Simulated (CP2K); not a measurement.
# PM3 run of C4H7F (SMILES FCC1CC1)

Aim: the vertical singlet–triplet gap of C4H7F at PM3, from 2 runs. 

The results are computed with CP2K 2026.2.

1 further run of the same task is left out (set aside as unsound or not needed).

## 1. The structure to begin with

C4H7F: 12 atoms, total charge 0, spin state singlet. As SMILES, `FCC1CC1`. Geometry: relaxed at GFN2-xTB. This is one conformer, not always the lowest.

Bond lengths: F1–C2 1.379 Å, C2–C3 1.504 Å, C3–C4 1.500 Å, C3–C5 1.499 Å, C4–C5 1.497 Å, C2–H6 1.096 Å, C2–H7 1.095 Å, C3–H8 1.084 Å, C4–H9 1.079 Å, C4–H10 1.079 Å, C5–H11 1.080 Å, C5–H12 1.078 Å. Some angles: F1–C2–C3 110.7°, C2–C3–C4 119.6°, C2–C3–C5 119.0°, C4–C3–C5 59.9°, C3–C4–C5 60.0°, C3–C5–C4 60.1°, F1–C2–H6 106.1°, F1–C2–H7 106.5°, C3–C2–H6 111.7°, C3–C2–H7 111.6°.

## 2. A single-point energy at PM3

molecule.pdb reads:

```
HETATM    1 F    MOL A   1      -2.311  -0.629   0.463  1.00  0.00           F
HETATM    2 C    MOL A   1      -1.347   0.355   0.395  1.00  0.00           C
HETATM    3 C    MOL A   1      -0.212  -0.074  -0.493  1.00  0.00           C
HETATM    4 C    MOL A   1       0.908  -0.892   0.078  1.00  0.00           C
HETATM    5 C    MOL A   1       1.141   0.540  -0.291  1.00  0.00           C
HETATM    6 H    MOL A   1      -1.850   1.248   0.006  1.00  0.00           H
HETATM    7 H    MOL A   1      -1.010   0.532   1.422  1.00  0.00           H
HETATM    8 H    MOL A   1      -0.522  -0.289  -1.509  1.00  0.00           H
HETATM    9 H    MOL A   1       0.866  -1.149   1.125  1.00  0.00           H
HETATM   10 H    MOL A   1       1.345  -1.662  -0.539  1.00  0.00           H
HETATM   11 H    MOL A   1       1.256   1.260   0.506  1.00  0.00           H
HETATM   12 H    MOL A   1       1.737   0.759  -1.162  1.00  0.00           H
END
```

calc.inp reads:

```
&FORCE_EVAL
    METHOD QUICKSTEP
    &DFT
        &QS
            METHOD PM3
            EPS_DEFAULT 1.0E-10
            &SE
                &COULOMB
                    CUTOFF [angstrom] 50
                    RC_RANGE [angstrom] 0
                &END COULOMB
                &EXCHANGE
                    CUTOFF [angstrom] 50
                    RC_RANGE [angstrom] 0
                &END EXCHANGE
            &END SE
        &END QS
        &POISSON
            PERIODIC NONE
            POISSON_SOLVER ANALYTIC
        &END POISSON
        &SCF
            SCF_GUESS ATOMIC
            EPS_SCF 1.0E-07
            MAX_SCF 150
            ADDED_MOS 8
            &DIAGONALIZATION
                ALGORITHM STANDARD
            &END DIAGONALIZATION
            &MIXING
                METHOD DIRECT_P_MIXING
                ALPHA 0.4
            &END MIXING
        &END SCF
        &PRINT
            &MOMENTS
                PERIODIC F
                REFERENCE COM
                MAX_MOMENT 1
            &END MOMENTS
            &MO ON
                ENERGIES T
                OCCUPATION_NUMBERS T
                NDIGITS 6
                &EACH
                    QS_SCF 0
                &END EACH
                ADD_LAST NUMERIC
            &END MO
            &HIRSHFELD OFF
            &END HIRSHFELD
        &END PRINT
    &END DFT
    &SUBSYS
        &CELL
            ABC 12 10.9 10.9
            PERIODIC NONE
        &END CELL
        &TOPOLOGY
            COORD_FILE_NAME molecule.pdb
            COORD_FILE_FORMAT PDB
            CONN_FILE_FORMAT OFF
            &CENTER_COORDINATES
            &END CENTER_COORDINATES
        &END TOPOLOGY
    &END SUBSYS
&END FORCE_EVAL

&GLOBAL
    PROJECT_NAME calc
    RUN_TYPE ENERGY
    PRINT_LEVEL MEDIUM
&END GLOBAL
```

Run with:

```sh
$ OMP_NUM_THREADS=1 cp2k.psmp -i calc.inp -o calc.out
```

Standard output:

```text
CP2K| version string:                                       CP2K version 2026.2
[...]
 GLOBAL| Method name                                                        CP2K
[...]
 GLOBAL| Run type                                                         ENERGY
[...]
                             - Atoms:                                         12
[...]
                             - Spherical basis functions:                     27
[...]
 Number of electrons:                                                         30
[...]
     1 P_Mix/Diag. 0.40E+00    0.0     0.78795101       -29.7562947533 -2.98E+01
[...]
    18 DIIS/Diag.  0.21E-07    0.0     0.00000005       -37.5419974107 -2.56E-13
  *** SCF run converged in    18 steps ***
  Core-core repulsion energy [eV]:                           2282.37214323829676
  Core Hamiltonian energy [eV]:                             -1631.99292858480317
  Two-electron integral energy [eV]:                        -3343.89783387474836
  Electronic energy [eV]:                                   -3303.94184552217712
  Total energy [eV]:                                        -1021.56970228388070
  Atomic reference energy [eV]:                              1020.22669127004121
  Heat of formation [kcal/mol]:                               -30.97057217720532
[...]
 SE_DIPOLE| Moment [Debye]         -1.28397194      -1.05401736       0.10470474
 SE_DIPOLE| Derivative [a.u.]       0.00000000       0.00000000       0.00000000
 ENERGY| Total FORCE_EVAL ( QS ) energy [hartree]            -37.541997410680906
[...]
```

It took 0.86 s on 1 thread of Intel Xeon 6975P-C (Granite Rapids), shared host; peak memory 0.19 GiB.

## 3. The triplet at the same level

molecule.pdb is that of step 2.

qs.inp reads:

```
&FORCE_EVAL
  METHOD Quickstep
  &DFT
    MULTIPLICITY 3
    UNRESTRICTED_KOHN_SHAM T
    ! Quickstep
    &QS
      METHOD PM3
      EPS_DEFAULT 1.0E-10
      &SE
        &COULOMB
          CUTOFF [angstrom] 50
          RC_RANGE [angstrom] 0
        &END COULOMB
        &EXCHANGE
          CUTOFF [angstrom] 50
          RC_RANGE [angstrom] 0
        &END EXCHANGE
      &END SE
    &END QS
    &POISSON
      PERIODIC NONE
      POISSON_SOLVER ANALYTIC
    &END POISSON
    &SCF
      SCF_GUESS ATOMIC
      EPS_SCF 1.0E-07
      MAX_SCF 50
      &OT
        MINIMIZER DIIS
        PRECONDITIONER FULL_ALL
      &END OT
      &OUTER_SCF
        EPS_SCF 1.0E-07
        MAX_SCF 10
      &END OUTER_SCF
    &END SCF
    &PRINT
      &MOMENTS
        PERIODIC F
        REFERENCE COM
        MAX_MOMENT 1
      &END MOMENTS
      &MO_CUBES
        NLUMO 5
        NHOMO -1
        WRITE_CUBE F
      &END MO_CUBES
      &HIRSHFELD OFF
      &END HIRSHFELD
    &END PRINT
  &END DFT
  ! structure
  &SUBSYS
    &CELL
      ABC 12 10.9 10.9
      PERIODIC NONE
    &END CELL
    &TOPOLOGY
      COORD_FILE_NAME molecule.pdb
      COORD_FILE_FORMAT PDB
      CONN_FILE_FORMAT OFF
      &CENTER_COORDINATES
      &END CENTER_COORDINATES
    &END TOPOLOGY
  &END SUBSYS
&END FORCE_EVAL
&GLOBAL
  PROJECT qs
  RUN_TYPE ENERGY
  PRINT_LEVEL MEDIUM
&END GLOBAL
```

Run with:

```sh
$ OMP_NUM_THREADS=1 cp2k.psmp qs.inp > qs.out
```

Standard output:

```text
CP2K| version string:                                       CP2K version 2026.2
[...]
 GLOBAL| Method name                                                        CP2K
[...]
 GLOBAL| Run type                                                         ENERGY
[...]
                             - Atoms:                                         12
[...]
                             - Spherical basis functions:                     27
[...]
 Number of electrons:                                                         16
[...]
     1 OT DIIS     0.15E+00    0.0     0.20530146       -31.2970413308 -3.13E+01
[...]
    32 OT DIIS     0.15E+00    0.0     0.00000008       -37.3452995506 -4.19E-12
  *** SCF run converged in    32 steps ***
  Core-core repulsion energy [eV]:                           2282.37214323829676
  Core Hamiltonian energy [eV]:                             -1625.63463290545519
  Two-electron integral energy [eV]:                        -3345.90958328526631
  Electronic energy [eV]:                                   -3298.58942454808812
  Total energy [eV]:                                        -1016.21728130979170
  Atomic reference energy [eV]:                              1020.22669127004121
  Heat of formation [kcal/mol]:                                92.45919749155105
[...]
 SE_DIPOLE| Moment [Debye]         -1.58662655      -1.82286158       0.19257910
 SE_DIPOLE| Derivative [a.u.]       0.00000000       0.00000000       0.00000000
 *** WARNING in qs_scf_post_se.F:140 :: Printing of MO cube files not ***
 *** implemented for Semi-Empirical method.                           ***
 ENERGY| Total FORCE_EVAL ( QS ) energy [hartree]            -37.345299550612339
[...]
```

Run time: 1.8 s. Hardware: 1 thread of Intel Xeon 6975P-C (Granite Rapids), shared host; peak memory 0.19 GiB.

## 4. Summary of results

Level: PM3.

| quantity | value |
| --- | --- |
| singlet: total energy | -37.54200 Eh |
| singlet: dipole moment | 1.66 D |
| singlet: HOMO energy | -11.62 eV |
| singlet: LUMO energy | 2.45 eV |
| singlet: HOMO–LUMO gap | 14.08 eV |
| singlet: heat of formation | -31.0 kcal/mol |
| triplet: total energy | -37.34530 Eh |
| triplet: dipole moment | 2.42 D |
| triplet: heat of formation | 92.5 kcal/mol |
| vertical energy of the triplet above the singlet | 5.352 eV |

**Reading.** At this shape the triplet lies 5.35 eV (516 kJ/mol) above the singlet.
